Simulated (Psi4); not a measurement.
# BH2F− (SMILES [BH2-]F): U-wB97M-V/2ZaPa-NR (sweep point 1), part 2 of 2

Psi4 1.11.

## Step 3: The distorted shape, same level

The input, run.py:

```python
import psi4

psi4.set_memory('1600 MB')
psi4.set_num_threads(1)
psi4.set_output_file('run.log', False)

molecule = psi4.geometry("""
-1 2
B     -0.309982     0.459074    -0.023731
F      1.031910    -0.468820     0.732960
H     -1.363982    -0.179026     0.130079
H     -0.028882     0.652704    -1.217631
symmetry c1
""")

psi4.set_options({
    'basis': '2ZaPa-NR',
    'reference': 'uks',
    'puream': True,
    'scf_type': 'pk',
    'dft_radial_points': 99,
    'dft_spherical_points': 590,
    'maxiter': 150,
})

result, w = psi4.energy("WB97M-V", return_wfn=True)
print('E =', round(result, 9))
for k, v in sorted(psi4.core.scalar_variables().items()):
    print(f'{k:45s} {v:18.10f}')
```

On the command line:

```sh
python run.py
```

run.log:

```text
h
    h
    h

    -----------------------------------------------------------------------

    Memory:     1.5 GiB
    Threads:    1
                ecpint, einsums, f̶o̶r̶t̶e̶, gauxc, gcp, g̶d̶m̶a̶, geometric, g̶p̶u̶_̶d̶f̶c̶c̶,
                i̶n̶t̶e̶g̶r̶a̶t̶o̶r̶x̶x̶, i̶p̶i̶, libefp, m̶d̶i̶, m̶p̶2̶d̶, m̶r̶c̶c̶, ooo,
                o̶p̶e̶n̶f̶e̶r̶m̶i̶o̶n̶p̶s̶i̶4̶, pcmsolver, p̶s̶i̶4̶f̶o̶c̶k̶c̶i̶, p̶s̶i̶x̶a̶s̶,
                p̶y̶e̶i̶n̶s̶u̶m̶s̶, r̶e̶s̶p̶, s̶i̶m̶i̶n̶t̶, s̶n̶s̶m̶p̶2̶,
                v̶2̶r̶d̶m̶_̶c̶a̶s̶s̶c̶f̶

   => Loading Basis Set <=

    Name: 2ZAPA-NR
    Role: ORBITAL
    Keyword: BASIS

         ---------------------------------------------------------
                                   SCF
                              UKS Reference
                        1 Threads,   1525 MiB Core
         ---------------------------------------------------------

  ==> Geometry <==

    Molecular point group: c1
    Full point group: C1

    Geometry (in Angstrom), charge = -1, multiplicity = 2:

       Center              X                  Y                   Z               Mass
    ------------   -----------------  -----------------  -----------------  -----------------
         B           -0.771775926692     0.564477090907    -0.416186575607    11.009305360000
         F            0.570116073308    -0.363416909093     0.340504424393    18.998403162730
         H           -1.825775926692    -0.073622909093    -0.262376575607     1.007825032230
         H           -0.490675926692     0.758107090907    -1.610086575607     1.007825032230

  Running in c1 symmetry.

  Rotational constants: A =      6.34286  B =      0.61153  C =      0.57667 [cm^-1]
  Rotational constants: A = 190154.18117  B =  18333.24194  C =  17288.14267 [MHz]
  Nuclear repulsion =   21.587547666874183

  Charge       = -1
  Multiplicity = 2
  Electrons    = 17
  Nalpha       = 9
  Nbeta        = 8

  ==> Algorithm <==

  SCF Algorithm Type is PK.
  DIIS enabled.
  MOM disabled.
  Fractional occupation disabled.
  Guess Type is SAD.
  Energy threshold   = 1.00e-06
  Density threshold  = 1.00e-06
  Integral threshold = 1.00e-12

  ==> Primary Basis <==

  Basis Set: 2ZAPA-NR
    Blend: 2ZAPA-NR
    Number of shells: 24
    Number of basis functions: 48
    Number of Cartesian functions: 50
    Spherical Harmonics?: true
    Max angular momentum: 2

  ==> DFT Potential <==

   => LibXC <=

    Version 7.1.2

   => Composite Functional: WB97M-V <=

    wB97M-V Hyb-GGA Exchange-Correlation Functional

    Deriv               =              1
    GGA                 =           TRUE
    Meta                =           TRUE

    Exchange Hybrid     =           TRUE
    MP2 Hybrid          =          FALSE

   => Exchange-Correlation Functionals <=

    1.0000   wB97M-V exchange-correlation functional

   => Exact (HF) Exchange <=

    0.8500            HF,LR [omega = 0.3000]
    0.1500               HF

   => LibXC Density Thresholds  <==

    XC_HYB_MGGA_XC_WB97M_V:  1.00E-13

   => VV10 Non-Local Parameters <=

    VV10 B              =     6.0000E+00
    VV10 C              =     1.0000E-02

   => Molecular Quadrature <=

    Radial Scheme          =       TREUTLER
    Pruning Scheme         =           NONE
    Nuclear Scheme         =       TREUTLER

    Blocking Scheme        =         OCTREE
    BS radius alpha        =              1
    Pruning alpha          =              1
    Radial Points          =             99
    Spherical Points       =            590
    Total Points           =         228190
    Total Blocks           =           1689
    Max Points             =            256
    Max Functions          =             48
    Weights Tolerance      =       1.00E-15

  ==> Integral Setup <==

  Using in-core PK algorithm.
   Calculation information:
      Number of atoms:                   4
      Number of AO shells:              24
      Number of primitives:             59
      Number of atomic orbitals:        50
      Number of basis functions:        48

      Integral cutoff                 1.00e-12
      Number of threads:                 1

  Performing in-core PK
  Using 2076228 doubles for integral storage.
  We computed 45144 shell quartets total.
  Whereas there are 45150 unique shell quartets.

  Computing range-separated integrals for PK
  We computed 45144 wK shell quartets total.
  Whereas there are 45150 wK unique shell quartets.

  ==> DiskJK: Disk-Based J/K Matrices <==

    J tasked:                  Yes
    K tasked:                  Yes
    wK tasked:                 Yes
    Omega:               3.000E-01
    Memory [MiB]:              389
    Schwarz Cutoff:          1E-12

  Cached 100.0% of DFT collocation blocks in 0.737 [GiB].

  Minimum eigenvalue in the overlap matrix is 2.5113067521E-03.
  Reciprocal condition number of the overlap matrix is 3.6932174038E-04.
    Using symmetric orthogonalization.

  ==> Pre-Iterations <==

  SCF Guess: Superposition of Atomic Densities via on-the-fly atomic UHF (no occupation information).

   -------------------------
    Irrep   Nso     Nmo
   -------------------------
     A         48      48
   -------------------------
    Total      48      48
   -------------------------

  ==> Iterations <==

                        Total Energy        Delta E     RMS |[F,P]|

   @UKS iter SAD:  -124.85988704491548   -1.24860e+02   0.00000e+00
   @UKS iter   1:  -125.75714318470968   -8.97256e-01   9.11241e-03 DIIS/ADIIS
   @UKS iter   2:  -125.75294163877921    4.20155e-03   1.17315e-02 DIIS/ADIIS
   @UKS iter   3:  -125.85268099051194   -9.97394e-02   1.13810e-03 DIIS/ADIIS
   @UKS iter   4:  -125.85445504380282   -1.77405e-03   2.54099e-04 DIIS/ADIIS
   @UKS iter   5:  -125.85466009588937   -2.05052e-04   7.95567e-05 DIIS
   @UKS iter   6:  -125.85470963253206   -4.95366e-05   2.94990e-05 DIIS
   @UKS iter   7:  -125.85471914162490   -9.50909e-06   7.79147e-06 DIIS
   @UKS iter   8:  -125.85472003190205   -8.90277e-07   2.84832e-06 DIIS
   @UKS iter   9:  -125.85472012088066   -8.89786e-08   6.90787e-07 DIIS
  Energy and wave function converged.

  ==> Post-Iterations <==

   Electrons on quadrature grid:
      Nalpha   =    9.0000078471 ; deviation = 7.847e-06
      Nbeta    =    7.9999999183 ; deviation = -8.173e-08
      Ntotal   =   17.0000077654 ; deviation = 7.765e-06

   @Spin Contamination Metric:   1.470373131E-03
   @S^2 Expected:                7.500000000E-01
   @S^2 Observed:                7.514703731E-01
   @S   Expected:                5.000000000E-01
   @S   Observed:                5.000000000E-01

    Orbital Energies [Eh]
    ---------------------

    Alpha Occupied:

       1A    -24.610777     2A     -6.734590     3A     -0.980410
       4A     -0.387115     5A     -0.254253     6A     -0.251909
       7A     -0.234128     8A     -0.191504     9A     -0.037904

    Alpha Virtual:

      10A      0.160152    11A      0.162277    12A      0.167788
      13A      0.189682    14A      0.233471    15A      0.282581
      16A      0.345559    17A      0.423650    18A      0.449953
      19A      0.466598    20A      0.469940    21A      0.480353
      22A      0.598573    23A      0.633662    24A      0.644853
      25A      0.656732    26A      0.971627    27A      1.006303
      28A      1.064382    29A      1.093311    30A      1.106318
      31A      1.314579    32A      1.505830    33A      1.619651
      34A      1.788414    35A      1.831231    36A      1.904470
      37A      1.947304    38A      2.056016    39A      2.134960
      40A      2.302834    41A      2.601027    42A      2.622828
      43A      2.632454    44A      4.116468    45A      4.117208
      46A      4.140805    47A      4.152797    48A      4.275033

    Beta Occupied:

       1A    -24.609489     2A     -6.726373     3A     -0.977552
       4A     -0.368565     5A     -0.247216     6A     -0.247019
       7A     -0.225696     8A     -0.185054

    Beta Virtual:

       9A      0.158220    10A      0.158936    11A      0.166845
      12A      0.176548    13A      0.232967    14A      0.247016
      15A      0.306590    16A      0.361205    17A      0.426861
      18A      0.463919    19A      0.470564    20A      0.471999
      21A      0.483975    22A      0.606289    23A      0.647276
      24A      0.664472    25A      0.677567    26A      0.996815
      27A      1.025742    28A      1.097362    29A      1.132859
      30A      1.148865    31A      1.362166    32A      1.537062
      33A      1.651396    34A      1.793207    35A      1.837566
      36A      1.927420    37A      1.951197    38A      2.072329
      39A      2.154055    40A      2.324964    41A      2.605079
      42A      2.654577    43A      2.671196    44A      4.120130
      45A      4.120784    46A      4.144519    47A      4.153991
      48A      4.277660

    Final Occupation by Irrep:
              A
    DOCC [     8 ]
    SOCC [     1 ]
    NA   [     9 ]
    NB   [     8 ]

  @UKS Final Energy:  -125.85472012088066

   => Energetics <=

    Nuclear Repulsion Energy =             21.5875476668741832
    One-Electron Energy =                -220.8188957389966731
    Two-Electron Energy =                  84.2132725874399313
    DFT Exchange-Correlation Energy =     -10.9073290963936191
    Empirical Dispersion Energy =           0.0000000000000000
    VV10 Nonlocal Energy =                  0.0706844601955411
    Total Energy =                       -125.8547201208806570

  UHF NO Occupations:
  HONO-2 :    7  A 1.9998070
  HONO-1 :    8  A 1.9997129
  HONO-0 :    9  A 1.0000000
  LUNO+0 :   10  A 0.0002871
  LUNO+1 :   11  A 0.0001930
  LUNO+2 :   12  A 0.0001901
  LUNO+3 :   13  A 0.0000619

Computation Completed

Properties will be evaluated at   0.000000,   0.000000,   0.000000 [a0]

Properties computed using the SCF density matrix

 Multipole Moments:

 ------------------------------------------------------------------------------------
     Multipole            Electronic (a.u.)      Nuclear  (a.u.)        Total (a.u.)
 ------------------------------------------------------------------------------------

 L = 1.  Multiply by 2.5417464519 to convert [e a0] to [Debye]
 Dipole X            :          2.3536414           -1.9734161            0.3802253
 Dipole Y            :         -0.9858339            0.4461973           -0.5396365
 Dipole Z            :          1.7234160           -1.6796948            0.0437212
 Magnitude           :                                                    0.6615818

 ------------------------------------------------------------------------------------

	total time  =         64 seconds =       1.07 minutes
```

On the terminal:

```text
E = -125.854720121
CURRENT ENERGY                                   -125.8547201209
CURRENT REFERENCE ENERGY                         -125.8547201209
DD SOLVATION ENERGY                                 0.0000000000
DFT FUNCTIONAL TOTAL ENERGY                      -125.8547201209
DFT TOTAL ENERGY                                 -125.8547201209
DFT VV10 ENERGY                                     0.0706844602
DFT XC ENERGY                                     -10.9073290964
GRID ELECTRONS ALPHA                                9.0000078471
GRID ELECTRONS BETA                                 7.9999999183
GRID ELECTRONS TOTAL                               17.0000077654
NUCLEAR REPULSION ENERGY                           21.5875476669
ONE-ELECTRON ENERGY                              -220.8188957390
PCM POLARIZATION ENERGY                             0.0000000000
PE ENERGY                                           0.0000000000
SCF ITERATION ENERGY                             -125.8547201209
SCF ITERATIONS                                      9.0000000000
SCF TOTAL ENERGY                                 -125.8547201209
TWO-ELECTRON ENERGY                                84.2132725874
XC GRID RADIAL POINTS                              99.0000000000
XC GRID SPHERICAL POINTS                          590.0000000000
XC GRID TOTAL POINTS                           228190.0000000000
```

Wall time 67 s (1 thread of Intel Xeon Platinum 8259CL at 2.50GHz (Skylake/Cascade Lake), shared host); peak memory 1 GiB.

## Step 4: Summary of results

This closing draws on all 2 parts.

Level: U-wB97M-V/2ZaPa-NR (sweep point 1).

| quantity | value |
| --- | --- |
| first shape: total energy | -125.88145 Eh |
| first shape: HOMO energy (highest over α and β) | -0.29 eV |
| first shape: LUMO energy (lowest over α and β) | 4.34 eV |
| first shape: ⟨S²⟩ | 0.751 |
| distorted shape: total energy | -125.85472 Eh |
| distorted shape: HOMO energy (highest over α and β) | -1.03 eV |
| distorted shape: LUMO energy (lowest over α and β) | 4.31 eV |
| distorted shape: ⟨S²⟩ | 0.751 |
| energy change with the B1–F2 bond stretched from 1.499 to 1.798 Å | 0.727 eV |

**Reading.** With the B1–F2 bond stretched from 1.499 to 1.798 Å the energy rises by 0.73 eV (16.8 kcal/mol). The first shape isn't relaxed at this level, so the change isn't measured from a minimum.
